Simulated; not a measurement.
We consider rock-salt SnTe (cubic form, which distorts at low temperature in some samples and stays cubic in others), described by G0W0@HSE06 (plane waves, hard PAW, contour deformation).

The cell has the measured lattice parameters. Conventional cell: a = 6.3160 Å, b = 6.3160 Å, c = 6.3160 Å, α = 90.00°, β = 90.00°, γ = 90.00°.

The quasiparticle gap at Γ at a fixed k mesh 4×4×4:

```json
[
 {"response cutoff": "150 eV, 483 empty bands", "value (eV)": "5.964"},
 {"response cutoff": "200 eV, 743 empty bands", "value (eV)": "5.974"},
 {"response cutoff": "250 eV, 1039 empty bands", "value (eV)": "5.981"},
 {"response cutoff": "300 eV, 1365 empty bands", "value (eV)": "5.985"}
]
```

Problem. Taking the value to converge with the response cutoff E as E^(−3/2), extrapolate from the last two rows.

Solution. With y = y∞ + c/w and weights w = 3953 and 5196 for the last two rows, y∞ = (w2 y2 − w1 y1)/(w2 − w1) = (5196 × 5.985 − 3953 × 5.981)/1243 = 5.998 eV, which lies 0.013 beyond the last row. Successive pairs of rows give 5.993, 5.999, 5.998. The limit also hangs on the law assumed, so its last digits aren't firm.

The other settings are not extrapolated, so this is the limit in one setting alone. The 4×4×4 mesh is coarse for the exchange and for the screening of so small a gap, so neither the limit nor the smallest gap below is converged with the k mesh.

At the last cutoff the smallest gap on this mesh is 0.15 eV, with an edge away from Γ.

Spin–orbit coupling is not included; with these elements it can move the gap by several tenths of an eV or more.

Note: filled d or f shells below the valence bands can shift G0W0 gaps through exchange with them, which wasn't tested here. Note: GW on a hybrid start was not checked against another program. Note: symmetry holds this phase in the static calculation, where it need not be a minimum.
